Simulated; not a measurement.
A nudged elastic band was laid between two geometries of BH3 + ClH (6 atoms, charge 0, multiplicity 1).

These are results of RKS B3LYP-D4/def2-SVPD, not measurements.

```json
{"movable images": "5", "climbing image": "yes", "spring": "5.0 eV/Å²", "optimiser": "quadratic models (default)", "start path": "through a guess of the saddle point", "force threshold": "0.05 eV/Å", "iteration limit": "60", "end points": "relaxed"}
```

Initial state:

```xyz
6
Properties=species:S:1:pos:R:3
B -0.001 0.234 -0.036
H -0.005 0.689 1.078
H 1.037 0.150 -0.635
H -1.042 0.079 -0.615
Cl 0.094 -2.187 0.820
H 0.045 -1.888 2.077
```

Final state:

```xyz
6
Properties=species:S:1:pos:R:3
B 0.025 -0.581 -0.482
H 0.027 0.387 2.238
H 1.047 0.040 -0.501
H -1.062 -0.082 -0.493
Cl 0.126 -2.333 -0.462
H -0.036 -0.355 2.389
```

(1) What changes between the two ends?

(2) What energy profile does the band end with?

(3) What is the geometry of the highest image?

(4) What are the harmonic wavenumbers there?

Results:

(1) Bonds broken: B1–H2, Cl5–H6. Bonds formed: B1–Cl5, H2–H6. BH3 + ClH becomes BClH2 + H2.

(2) The run converged. The highest image is number 2 of 0 to 6, 8.6 kcal/mol above the first end and 23.5 kcal/mol above the last; the last end lies 14.9 kcal/mol below the first. A vibrational analysis at the climbing image gives one clearly imaginary mode, 759i cm⁻¹: a first-order saddle point. The orbitals stay closed-shell, which can raise the energy where a bond breaks towards radicals; this wasn't checked here.

| image | path coordinate (Å) | energy (kcal/mol) | B1–H2 (Å) | Cl5–H6 (Å) | B1–Cl5 (Å) |
| --- | --- | --- | --- | --- | --- |
| 0 | 0.00 | 0.0 | 1.20 | 1.29 | 2.57 |
| 1 | 0.73 | 2.1 | 1.21 | 1.30 | 2.63 |
| 2 | 1.47 | 8.6 | 1.27 | 1.49 | 2.18 |
| 3 | 2.01 | -4.1 | 1.48 | 2.01 | 1.89 |
| 4 | 2.55 | -11.2 | 1.94 | 2.52 | 1.79 |
| 5 | 3.09 | -14.2 | 2.42 | 2.99 | 1.76 |
| 6 | 3.63 | -14.9 | 2.89 | 3.47 | 1.75 |

(3) 
```xyz
6
Properties=species:S:1:pos:R:3
B 0.009 -0.128 0.101
H -0.002 0.252 1.314
H 1.069 0.070 -0.410
H -1.065 -0.004 -0.405
Cl 0.082 -2.222 0.709
H 0.036 -0.891 1.381
```

(4) 759i, 493, 716, 784, 988, 1074, 1130, 1346, 1574, 2256, 2629, 2758 cm⁻¹.

Time of the run: 53 s on 1 thread of Intel(R) Xeon(R) 6975P-C (Granite Rapids), with other jobs on the host, peak memory 0.15 GiB.
